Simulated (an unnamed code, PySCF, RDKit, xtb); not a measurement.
# C3O2: a search for the lowest isomer, part 2 of 2

Given the formula C3O2 and nothing else, which arrangement of the atoms is the most stable in the gas at 298.15 K, and what are its properties?

xtb, the unnamed code and PySCF; isolated molecules. The steps go on from the part before.

## Step 12: Density, orbitals and dipole (PBE0/def2-TZVPD)

input.yaml reads:

```yaml
crystal:
  periodic: [false, false, false]
  atoms:
    - symbol: C
      position_ang: [0.000000, 0.000000, -1.276111]
    - symbol: C
      position_ang: [0.000000, 0.000000, 0.000000]
    - symbol: C
      position_ang: [0.000000, 0.000000, 1.276111]
    - symbol: O
      position_ang: [0.000000, 0.000000, -2.436911]
    - symbol: O
      position_ang: [0.000000, 0.000000, 2.436911]
basis:
  gaussian:
    orbitals: def2-TZVPD
hamiltonian:
  xc: pbe0
magnetization:
  spin_polarized: false
output: {forces: true, orbitals: {seedname: orbitals}}
```

Launch:

```
$ dft run input.yaml --threads 1 --pin off --max-ram 2610MiB --events-out events.jsonl --progress --plain --runs-dir runs
```

The log of the run (excerpt; [...] marks lines left out):

```text
Warning: RAYON_NUM_THREADS=1 ignored (pool sized by the plan → 1); use --threads N
Functional definition: PBE0
  name "PBE0"
[...]
890 factors; their error is unknown
[...]
mean field -7198.41165385 eV, -264.5367490204 hartree, gradient 6.9e-6 eV, S^2 0.000000; 0 other end points of the search recorded, 0 dependent functions left out
[...]
reference -7198.41168956 eV, -264.5367503326 hartree; 17, 17 occupied and 174, 174 virtual orbitals, 890 factors
Total energy: -7198.41168956 eV, -264.5367503326 hartree
Atom 0 at     0.000000     0.000000    -1.276111 Å, force     0.000000     0.000000    -0.211934 eV/Å
Atom 1 at     0.000000     0.000000     0.000000 Å, force    -0.000000    -0.000000    -0.000000 eV/Å
Atom 2 at     0.000000     0.000000     1.276111 Å, force    -0.000000    -0.000000     0.211934 eV/Å
Atom 3 at     0.000000     0.000000    -2.436911 Å, force    -0.000000    -0.000000     0.569349 eV/Å
Atom 4 at     0.000000     0.000000     2.436911 Å, force    -0.000000     0.000000    -0.569349 eV/Å
Dipole moment:     0.000000     0.000000     0.000000 e Å
```

Wall time 14 s (1 thread of AMD EPYC (Zen 3), shared host).

## Step 13: Frequencies after a tight-binding relaxation (GFN2-xTB)

start.xyz reads:

```xyz
5
c129a
C      0.000000     0.000000    -1.276111
C      0.000000     0.000000     0.000000
C      0.000000     0.000000     1.276111
O      0.000000     0.000000    -2.436911
O      0.000000     0.000000     2.436911
```

Launch:

```
$ xtb start.xyz --gfn 2 --ohess tight
```

The log of the run (excerpt; [...] marks lines left out):

```text
* xtb version 6.7.1
[...]
          :  # basis functions                  20          :
[...]
          :  # electrons                        24          :
[...]
          :  Hamiltonian                  GFN2-xTB          :
[...]
          :  net charge                          0          :
          :  unpaired electrons                  0          :
[...]
   *** convergence criteria satisfied after 9 iterations ***
[...]
   *** GEOMETRY OPTIMIZATION CONVERGED AFTER 3 ITERATIONS ***
[...]
   *** convergence criteria satisfied after 3 iterations ***
[...]
         ::                     SUMMARY                     ::
         :::::::::::::::::::::::::::::::::::::::::::::::::::::
         :: total energy             -14.504011494247 Eh    ::
         :: gradient norm              0.000513495605 Eh/a0 ::
         :: HOMO-LUMO gap              4.016981317580 eV    ::
         ::.................................................::
         :: SCC energy               -14.760149881870 Eh    ::
         :: -> isotropic ES            0.028262162947 Eh    ::
         :: -> anisotropic ES          0.002978593943 Eh    ::
         :: -> anisotropic XC          0.006895864180 Eh    ::
         :: -> dispersion             -0.002229030904 Eh    ::
         :: repulsion energy           0.256138387624 Eh    ::
         :: add. restraining           0.000000000000 Eh    ::
         :: total charge               0.000000000000 e     ::
         :::::::::::::::::::::::::::::::::::::::::::::::::::::
[...]
        12        2.0000           -0.4374476             -11.9036 (HOMO)
        13                         -0.2898262              -7.8866 (LUMO)
[...]
     #   Z          covCN         q      C6AA      α(0)
     1   6 C        1.839     0.284    24.700     8.029
     2   6 C        1.962    -0.162    35.703     9.649
     3   6 C        1.839     0.284    24.700     8.029
     4   8 O        0.856    -0.202    18.106     5.705
     5   8 O        0.856    -0.202    18.106     5.705
[...]
          | TOTAL ENERGY              -14.504011494247 Eh   |
          | TOTAL ENTHALPY            -14.476962799110 Eh   |
          | TOTAL FREE ENERGY         -14.507209136279 Eh   |
          | GRADIENT NORM               0.000513506298 Eh/α |
[...]
```

## Step 14: Electronic excitations (TD-PBE0/def2-SVPD)

An in-house driver calls PySCF's response routines at TD-PBE0/def2-SVPD; it has no typed input.

The log of the run:

```text
coarse grid: 5432 points
cycle   1  E = -264.0634481742  dE =  1.107e+00  |g| = 8.148e-01  |ddm| = 4.688e+01
cycle   2  E = -263.5492622267  dE =  5.142e-01  |g| = 1.843e+00  |ddm| = 3.676e+00
cycle   3  E = -264.1842179253  dE = -6.350e-01  |g| = 2.036e-01  |ddm| = 2.086e+00
cycle   4  E = -264.1938370108  dE = -9.619e-03  |g| = 5.340e-02  |ddm| = 6.999e-01
cycle   5  E = -264.1944612283  dE = -6.242e-04  |g| = 5.875e-03  |ddm| = 2.145e-01
cycle   6  E = -264.1944696839  dE = -8.456e-06  |g| = 9.723e-04  |ddm| = 8.986e-02
final grid: 56040 points
cycle   7  E = -264.2464736902  dE =  2.077e-05  |g| = 1.459e-02  |ddm| = 1.785e-01
cycle   8  E = -264.2463022292  dE =  1.715e-04  |g| = 3.305e-02  |ddm| = 5.927e-02
cycle   9  E = -264.2465132806  dE = -2.111e-04  |g| = 9.111e-04  |ddm| = 3.585e-02
cycle  10  E = -264.2465134881  dE = -2.076e-07  |g| = 1.477e-04  |ddm| = 3.767e-03
cycle  11  E = -264.2465134927  dE = -4.533e-09  |g| = 2.166e-05  |ddm| = 5.009e-04
cycle  12  E = -264.2465134928  dE = -1.113e-10  |g| = 3.989e-06  |ddm| = 8.056e-04
converged SCF energy = -264.2465134928

Static polarisability (au): isotropic 43.833, principal 23.880 23.880 83.738

Singlet excitations
state   eV       nm        f      main configurations
  1   4.4532    278.4   0.00000   H->L+1 0.50, H-1->L 0.50
  2   4.6606    266.0   0.00000   H-1->L 0.33, H->L+1 0.33, H->L 0.17
  3   4.6606    266.0   0.00000   H->L 0.33, H-1->L+1 0.33, H-1->L 0.17
  4   7.4702    166.0   0.01336   H->L+2 0.99
  5   7.4702    166.0   0.01336   H-1->L+2 0.99
  6   8.6792    142.9   0.00000   H->L+3 0.97
  7   8.6792    142.9   0.00000   H-1->L+3 0.97
  8   9.0583    136.9   0.00000   H-2->L+1 0.45, H-3->L 0.45

Triplet excitations (Tamm-Dancoff, eV): 3.8453 4.0996 4.0996
```

The roots found:

```
excited state  energy (eV)  strength
            1        4.453    0.0000
            2        4.661    0.0000
            3        4.661    0.0000
            4        7.470    0.0134
            5        7.470    0.0134
            6        8.679    0.0000
            7        8.679    0.0000
            8        9.058    0.0000
```

## Step 15: NMR shieldings (GIAO PBE0/pcSseg-1)

An in-house driver calls PySCF's response routines at GIAO PBE0/pcSseg-1; it has no typed input.

The log of the run:

```text
coarse grid: 5432 points
cycle   1  E = -264.2173720561  dE =  1.140e+00  |g| = 8.485e-01  |ddm| = 2.689e+00
cycle   2  E = -263.6756642709  dE =  5.417e-01  |g| = 1.915e+00  |ddm| = 2.248e+00
cycle   3  E = -264.3429194249  dE = -6.673e-01  |g| = 2.130e-01  |ddm| = 1.641e+00
cycle   4  E = -264.3531454646  dE = -1.023e-02  |g| = 5.923e-02  |ddm| = 1.809e-01
cycle   5  E = -264.3538823835  dE = -7.369e-04  |g| = 7.522e-03  |ddm| = 4.206e-02
cycle   6  E = -264.3538954289  dE = -1.305e-05  |g| = 1.160e-03  |ddm| = 6.375e-03
cycle   7  E = -264.3538956727  dE = -2.438e-07  |g| = 1.272e-04  |ddm| = 8.743e-04
final grid: 56040 points
cycle   8  E = -264.4066501728  dE =  2.306e-05  |g| = 1.508e-02  |ddm| = 2.896e-02
cycle   9  E = -264.4064730107  dE =  1.772e-04  |g| = 3.426e-02  |ddm| = 3.262e-02
cycle  10  E = -264.4066905546  dE = -2.175e-04  |g| = 9.925e-04  |ddm| = 2.368e-02
cycle  11  E = -264.4066907881  dE = -2.336e-07  |g| = 1.450e-04  |ddm| = 7.000e-04
cycle  12  E = -264.4066907923  dE = -4.169e-09  |g| = 1.766e-05  |ddm| = 1.467e-04
cycle  13  E = -264.4066907924  dE = -6.651e-11  |g| = 3.826e-06  |ddm| = 1.596e-05
converged SCF energy = -264.4066907924

GIAO shielding tensors (ppm)
atom      isotropic    diamagn.    paramagn.     s11        s22        s33       span
  0 C       59.409     265.657    -206.248    -54.021    -54.021    286.269    340.290
  1 C      202.740     249.977     -47.238    158.648    158.649    290.922    132.273
  2 C       59.409     265.657    -206.248    -54.021    -54.021    286.269    340.290
  3 O      125.369     400.694    -275.325    -19.192    -19.192    414.492    433.684
  4 O      125.369     400.694    -275.325    -19.193    -19.192    414.492    433.685
```

Isotropic shieldings, averaged over atoms that the bond graph makes equivalent (absolute, not shifts):

```
 atoms  shielding (ppm)
C1, C3             59.4
    C2            202.7
O4, O5            125.4
```

## Step 16: The cation at the same geometry (PBE0/def2-TZVPD)

input.yaml reads:

```yaml
crystal:
  periodic: [false, false, false]
  atoms:
    - {symbol: C, position_ang: [0.000000, 0.000000, -1.276111]}
    - {symbol: C, position_ang: [0.000000, 0.000000, 0.000000]}
    - {symbol: C, position_ang: [0.000000, 0.000000, 1.276111]}
    - {symbol: O, position_ang: [0.000000, 0.000000, -2.436911]}
    - {symbol: O, position_ang: [0.000000, 0.000000, 2.436911]}
basis:
  gaussian:
    orbitals: def2-TZVPD
magnetization:
  spin_polarized: true
  initial_magnetization: 1
hamiltonian:
  xc: pbe0
total_charge: 1
```

Launch:

```
$ dft run input.yaml --threads 1 --pin off --max-ram 2610MiB --events-out events.jsonl --progress --plain --runs-dir runs
```

The log of the run:

```text
Warning: RAYON_NUM_THREADS=1 ignored (pool sized by the plan → 1); use --threads N
Functional definition: PBE0
  name "PBE0"
  parameter a = 0.25
  parameter kappa = 0.804
  parameter beta = 0.06672455060314922
  exchange = (1 - a)*pbe_x(kappa = kappa, mu = beta*pi^2/3) + a*exact_x
  correlation = pbe_c(beta = beta)
890 factors; their error is unknown
mean field evaluation 1: about -7181.4269 eV, gradient 4.5e1 eV
mean field evaluation 2: about -7167.3461 eV, gradient 7.7e1 eV
mean field evaluation 4: about -7187.5455 eV, gradient 3.5e0 eV
mean field evaluation 8: about -7187.6065 eV, gradient 1.2e-1 eV
mean field evaluation 16: about -7187.6382 eV, gradient 2.1e-4 eV
mean field -7187.63817076 eV, -264.1408308192 hartree, gradient 4.5e-5 eV, S^2 0.773871; 0 other end points of the search recorded, 0 dependent functions left out
reference -7187.63820010 eV, -264.1408318976 hartree; 17, 16 occupied and 174, 175 virtual orbitals, 890 factors
Total energy: -7187.63820010 eV, -264.1408318976 hartree
```

Wall time 22 s (1 thread of AMD EPYC (Zen 3), shared host).

Difference from the parent: 10.77 eV.

## Step 17: The anion at the same geometry (PBE0/def2-TZVPD)

input.yaml reads:

```yaml
crystal:
  periodic: [false, false, false]
  atoms:
    - symbol: C
      position_ang: [0.000000, 0.000000, -1.276111]
    - symbol: C
      position_ang: [0.000000, 0.000000, 0.000000]
    - symbol: C
      position_ang: [0.000000, 0.000000, 1.276111]
    - symbol: O
      position_ang: [0.000000, 0.000000, -2.436911]
    - symbol: O
      position_ang: [0.000000, 0.000000, 2.436911]
basis:
  gaussian:
    orbitals: def2-TZVPD
magnetization:
  spin_polarized: true
  initial_magnetization: 1
total_charge: -1
hamiltonian:
  xc: pbe0
scf:
  lower_state_search: off
```

Launch:

```
$ dft run input.yaml --threads 1 --pin off --max-ram 2610MiB --events-out events.jsonl --progress --plain --runs-dir runs
```

The log of the run (excerpt; [...] marks lines left out):

```text
Warning: RAYON_NUM_THREADS=1 ignored (pool sized by the plan → 1); use --threads N
Functional definition: PBE0
  name "PBE0"
[...]
890 factors; their error is unknown
[...]
mean field -7198.03720376 eV, -264.5229882335 hartree, gradient 3.4e-6 eV, S^2 0.764464; 0 other end points of the search recorded, 0 dependent functions left out
reference -7198.03724585 eV, -264.5229897801 hartree; 18, 17 occupied and 173, 174 virtual orbitals, 890 factors
Total energy: -7198.03724585 eV, -264.5229897801 hartree
Checks for a lower state left out: stability, starts, cluster_reference, orbital_swaps, neighbouring_geometries, increment
```

Run time: 14 s. Hardware: 1 thread of AMD EPYC (Zen 3), shared host.

Parent less the species with the added electron: -0.37 eV. The extra electron isn't bound at this geometry, so the number measures the basis, not the molecule.

## Step 18: The triplet at the same geometry (PBE0/def2-TZVPD)

input.yaml reads:

```yaml
crystal:
  periodic: [false, false, false]
  atoms:
    - {symbol: C, position_ang: [0.000000, 0.000000, -1.276111]}
    - {symbol: C, position_ang: [0.000000, 0.000000, 0.000000]}
    - {symbol: C, position_ang: [0.000000, 0.000000, 1.276111]}
    - {symbol: O, position_ang: [0.000000, 0.000000, -2.436911]}
    - {symbol: O, position_ang: [0.000000, 0.000000, 2.436911]}
basis:
  gaussian:
    orbitals: def2-TZVPD
magnetization:
  spin_polarized: true
  initial_magnetization: 2
hamiltonian:
  xc: {name: PBE0}
```

Launch:

```
$ dft run input.yaml --threads 1 --pin off --max-ram 2610MiB --events-out events.jsonl --progress --plain --runs-dir runs
```

The log of the run:

```text
Warning: RAYON_NUM_THREADS=1 ignored (pool sized by the plan → 1); use --threads N
Functional definition: PBE0
  name "PBE0"
  parameter a = 0.25
  parameter kappa = 0.804
  parameter beta = 0.06672455060314922
  exchange = (1 - a)*pbe_x(kappa = kappa, mu = beta*pi^2/3) + a*exact_x
  correlation = pbe_c(beta = beta)
890 factors; their error is unknown
mean field evaluation 1: about -7190.9427 eV, gradient 3.0e1 eV
mean field evaluation 2: about -7190.4452 eV, gradient 3.4e1 eV
mean field evaluation 4: about -7194.1532 eV, gradient 2.0e0 eV
mean field evaluation 8: about -7194.1754 eV, gradient 4.2e-2 eV
mean field evaluation 16: about -7194.2063 eV, gradient 1.4e-3 eV
mean field evaluation 32: about -7194.5084 eV, gradient 4.7e-5 eV
mean field -7194.50835682 eV, -264.3933055001 hartree, gradient 4.6e-6 eV, S^2 2.007082; 3 other end points of the search recorded, 0 dependent functions left out
reference -7194.50839439 eV, -264.3933068808 hartree; 18, 16 occupied and 173, 175 virtual orbitals, 890 factors
Total energy: -7194.50839439 eV, -264.3933068808 hartree
```

It took 65 s on 1 thread of AMD EPYC (Zen 3), shared host; peak memory 0.43 GiB.

It lies 3.90 eV above the singlet.

## Step 19: Stability of the closed-shell solution (PBE0/def2-SVP)

calc.py reads:

```python
# O=C=C=C=O
from pyscf import gto, dft

mol = gto.Mole()
mol.atom = [
    ('C', (0.000000, 0.000000, -1.276111)),
    ('C', (0.000000, 0.000000, 0.000000)),
    ('C', (0.000000, 0.000000, 1.276111)),
    ('O', (0.000000, 0.000000, -2.436911)),
    ('O', (0.000000, 0.000000, 2.436911)),
]
mol.basis = 'def2-svp'
mol.spin = 0
mol.verbose = 3
mol.charge = 0
mol.max_memory = 1860
mol.build()

ks = dft.RKS(mol, xc='pbe0')
ks = ks.density_fit(auxbasis='def2-universal-jkfit')
ks.max_cycle = 100
ks.grids.level = 3
ks.kernel()
if not ks.converged:
    ks = ks.newton().run(ks.mo_coeff, ks.mo_occ)

e_tot = ks.e_tot
print('E = %.10f Eh' % e_tot)
mo_i, mo_e, stable_i, stable_e = ks.stability(internal=True, external=True, return_status=True)
print('stable: internal', stable_i, 'external', stable_e)
```

Launch:

```
$ OMP_NUM_THREADS=1 python calc.py
```

The log of the run:

```text
converged SCF energy = -264.23437300937
E = -264.2343730094 Eh
<class 'pyscf.df.df_jk.DFRKS'> wavefunction is stable in the internal stability analysis
<class 'pyscf.df.df_jk.DFRKS'> wavefunction is stable in the real -> complex stability analysis
<class 'pyscf.df.df_jk.DFRKS'> wavefunction is stable in the RHF/RKS -> UHF/UKS stability analysis
stable: internal True external True
```

## Step 20: What came out

The summary covers parts 1 to 2.

| quantity | value |
| --- | --- |
| lowest structure found | O=C=C=C=O, singlet, D∞h |
| next finalist | O=C=C=C=O, triplet, 68.6 kcal/mol higher in G |
| share at equilibrium, among the finalists | 100.0 % |
| funnel | 19 starts, 11 minima at GFN2-xTB, 8 screening runs, 3 relaxed, 3 ranked |
| harmonic wavenumbers, lowest and highest (PBE0-D3(BJ)/pcseg-1) | 96 and 2432 cm⁻¹ |
| rotational constants, same geometry | 0.07357 cm⁻¹ |
| dipole moment (PBE0/def2-TZVPD) | 0.00 D |
| HOMO energy (PBE0/def2-TZVPD) | -8.44 eV |
| LUMO energy (PBE0/def2-TZVPD) | -1.89 eV |
| HOMO–LUMO gap (PBE0/def2-TZVPD) | 6.55 eV |
| lowest excitation (TD-PBE0/def2-SVPD) | 4.45 eV (f = 0.000) |
| lowest triplet excitation, same level, Tamm-Dancoff | 3.85 eV |
| vertical ionisation energy | 10.77 eV |
| vertical electron affinity | -0.37 eV (unbound: the value depends on the basis) |
| vertical triplet less singlet | +3.90 eV |

What this shows: The lowest structure found is `O=C=C=C=O`. The margin of 68.6 kcal/mol over the next finalist is beyond the usual error of the last level; it says nothing of structures that weren't ranked. r2SCAN-D4/def2-SVP already puts its bonding pattern lowest among the structures in one piece. A large T1 diagnostic among the finalists warns that one reference determinant may not suffice. It concerns: the winner. The search is not exhaustive (a finite list of starts, one conformer a finalist), so a lower isomer can't be ruled out.
